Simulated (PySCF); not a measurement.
All values below come from PBE-D3(BJ)/def2-TZVP // B3LYP-D3(BJ)/def2-TZVP (PySCF). Gas-phase values, no solvent. 

Reference species (SMILES): `C(F)(F)F` (neutral, multiplicity 1).

* **dipole moment**: 1.47 D

Changed species: `CC(F)(F)F` (whole molecule; the reference has whole molecule).

### Question
What does the change do to the dipole moment?

### Answer
the dipole moment increases by 0.73 D, to 2.20 D.
